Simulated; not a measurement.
Relaxation path of CH2 (intended: SMILES [CH2]) (bond C1-H2 stretched by 1.4 A). Calculation: Hartree-Fock/cc-pVDZ, unrestricted as run.

SMILES: [CH2]
```xyz
3

C      0.4365     0.4431     0.0250
H     -1.8494    -0.4704    -0.0049
H      1.4129     0.0274    -0.0200
```
Charge 0, spin multiplicity 3.

Energy above the end point at the optimiser's evaluations (trial steps that it rejected included):

```
evaluation | kcal/mol
        1 | ############################## 89.94
        2 | ############################## 88.75
        3 | ############################# 86.19
        4 | ######################## 72.77
        5 | ############## 41.62
        6 | ## 7.37
        7 | ### 8.76
        8 |  0.67
        9 |  0.02
       10 |  0.00
       11 |  0.00
```

Distances along the way (Å):

| evaluation | C1–H2 | C1–H3 |
|---|---|---|
| 1 | 2.46 | 1.06 |
| 3 | 2.17 | 1.08 |
| 5 | 1.49 | 1.11 |
| 7 | 0.97 | 1.02 |
| 9 | 1.08 | 1.08 |
| 11 | 1.08 | 1.08 |

Outcome: the intended bonds are there; minimum (C2v). The multiplicity was held at 3; other spin states were not compared, but the triplet is the known ground state of CH2. <S²> = 2.02.
